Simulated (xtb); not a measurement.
**C4H4F2 (SMILES C=C(F)C(=C)F) at GFN2-xTB**

Wanted: a structure relaxation of C4H4F2. 

The calculation is run with xtb 6.7.1 later snapshot.

2 further runs of the same task are left out: 2 set aside as unsound or not needed.

**1. The structure to begin with**

C4H4F2 has 10 atoms, charge 0, and is taken as a singlet. As SMILES, `C=C(F)C(=C)F`. The coordinates come from a PBE0-D4/def2-TZVP relaxation. This is one conformer, not always the lowest. The run starts from this shape.

Bond lengths: C1–C2 1.324 Å, C2–F3 1.338 Å, C2–C4 1.457 Å, C4–C5 1.324 Å, C4–F6 1.338 Å, C1–H7 1.081 Å, C1–H8 1.079 Å, C5–H9 1.081 Å, C5–H10 1.080 Å. Some angles: C1–C2–F3 120.8°, C1–C2–C4 126.4°, F3–C2–C4 112.8°, C2–C4–C5 126.4°, C2–C4–F6 112.8°, C5–C4–F6 120.8°, C2–C1–H7 120.6°, C2–C1–H8 119.7°, C4–C5–H9 120.6°, C4–C5–H10 119.7°.

**2. A structure relaxation at GFN2-xTB**

mol.xyz

```xyz
10

C     -0.06340000    -1.78240000     0.51250000
C      0.39610000    -0.56940000     0.24860000
F      1.68820000    -0.27080000     0.42910000
C     -0.37960000     0.55930000    -0.24760000
C      0.08000000     1.77220000    -0.51190000
F     -1.67180000     0.26080000    -0.42760000
H      0.59900000    -2.55430000     0.87910000
H     -1.10900000    -2.00320000     0.35990000
H     -0.58220000     2.54390000    -0.87890000
H      1.12580000     1.99270000    -0.36010000
```

Launch:

```bash
$ xtb mol.xyz -o vtight --gfn 2 --chrg 0 --parallel 1 | tee out.txt
```

Log:

```text
* xtb version 6.7.1
[...]
          :  # basis functions                  28          :
[...]
          :  # electrons                        34          :
[...]
          :  Hamiltonian                  GFN2-xTB          :
[...]
          :  net charge                          0          :
          :  unpaired electrons                  0          :
[...]
   *** convergence criteria satisfied after 10 iterations ***
[...]
   *** GEOMETRY OPTIMIZATION CONVERGED AFTER 7 ITERATIONS ***
[...]
   *** convergence criteria satisfied after 3 iterations ***
[...]
         ::                     SUMMARY                     ::
         :::::::::::::::::::::::::::::::::::::::::::::::::::::
         :: total energy             -20.009178536329 Eh    ::
         :: gradient norm              0.000063280408 Eh/a0 ::
         :: HOMO-LUMO gap              3.770403916343 eV    ::
         ::.................................................::
         :: SCC energy               -20.227266008942 Eh    ::
         :: -> isotropic ES            0.023373355937 Eh    ::
         :: -> anisotropic ES         -0.000967134735 Eh    ::
         :: -> anisotropic XC          0.000052227440 Eh    ::
         :: -> dispersion             -0.004974997045 Eh    ::
         :: repulsion energy           0.218087472612 Eh    ::
         :: add. restraining           0.000000000000 Eh    ::
         :: total charge              -0.000000000000 e     ::
         :::::::::::::::::::::::::::::::::::::::::::::::::::::
[...]
        17        2.0000           -0.4180202             -11.3749 (HOMO)
        18                         -0.2794604              -7.6045 (LUMO)
[...]
     #   Z          covCN         q      C6AA      α(0)
     1   6          2.841    -0.102    30.559     9.059
     2   6          2.750     0.163    24.466     8.099
     3   9          0.788    -0.220    11.447     3.997
     4   6          2.750     0.163    24.466     8.099
     5   6          2.841    -0.102    30.559     9.059
     6   9          0.788    -0.220    11.447     3.997
     7   1          0.926     0.077     2.010     2.217
     8   1          0.926     0.082     1.957     2.187
     9   1          0.926     0.077     2.010     2.217
    10   1          0.926     0.082     1.957     2.187
[...]
     #   Z sym  total        # sym  WBO       # sym  WBO       # sym  WBO
 ---------------------------------------------------------------------------
     1   6      3.986 --     2      1.823     7      0.971     8      0.971
                             5      0.130
     2   6      3.889 --     1      1.823     4      1.061     3      0.958
     3   9      1.091 --     2      0.958
     4   6      3.889 --     5      1.823     2      1.061     6      0.958
     5   6      3.986 --     4      1.823     9      0.971    10      0.971
                             1      0.130
     6   9      1.091 --     4      0.958
     7   1      0.993 --     1      0.971
     8   1      0.993 --     1      0.971
     9   1      0.993 --     5      0.971
    10   1      0.993 --     5      0.971
 ---------------------------------------------------------------------------
[...]
molecular dipole:
                 x           y           z       tot (Debye)
 q only:        0.000      -0.000      -0.000
   full:        0.000      -0.000      -0.000       0.001
molecular quadrupole (traceless):
[...]
          | TOTAL ENERGY              -20.009178536329 Eh   |
          | GRADIENT NORM               0.000063280408 Eh/α |
          | HOMO-LUMO GAP               3.770403916343 eV   |
           -------------------------------------------------
[...]
```

Standard error:

```text
normal termination of xtb
```

It took 0.038 s on 1 thread of Arm Neoverse V2, shared host.

Steps, from the record of the run:

```tsv
step	energy from the first frame kept (eV)
0	0.0000
1	-0.0109
2	-0.0123
3	-0.0125
4	-0.0125
5	-0.0125
6	-0.0125
```

After the run. Bond lengths: C1–C2 1.326 Å, C2–F3 1.351 Å, C2–C4 1.459 Å, C4–C5 1.326 Å, C4–F6 1.351 Å, C1–H7 1.074 Å, C1–H8 1.074 Å, C5–H9 1.074 Å, C5–H10 1.074 Å. Some angles: C1–C2–F3 120.3°, C1–C2–C4 126.5°, F3–C2–C4 113.2°, C2–C4–C5 126.5°, C2–C4–F6 113.2°, C5–C4–F6 120.3°, C2–C1–H7 121.1°, C2–C1–H8 120.4°, C4–C5–H9 121.1°, C4–C5–H10 120.4°.

**3. Outcome**

At GFN2-xTB:

```
                      quantity          value
       total energy at the end   -20.00918 Eh
                 dipole moment         0.00 D
                   HOMO energy      -11.37 eV
                   LUMO energy       -7.60 eV
                 HOMO–LUMO gap        3.77 eV
             dispersion energy  -13.06 kJ/mol
mean polarisability (D4 model)     51.1 bohr³
```

At the final geometry: Bond lengths: C1–C2 1.326 Å, C2–F3 1.351 Å, C2–C4 1.459 Å, C4–C5 1.326 Å, C4–F6 1.351 Å, C1–H7 1.074 Å, C1–H8 1.074 Å, C5–H9 1.074 Å, C5–H10 1.074 Å. Some angles: C1–C2–F3 120.3°, C1–C2–C4 126.5°, F3–C2–C4 113.2°, C2–C4–C5 126.5°, C2–C4–F6 113.2°, C5–C4–F6 120.3°, C2–C1–H7 121.1°, C2–C1–H8 120.4°, C4–C5–H9 121.1°, C4–C5–H10 120.4°. The optimisation took 7 steps and changed the energy by -0.013 eV. Mulliken charges run from -0.22 on F3 to +0.16 on C2.
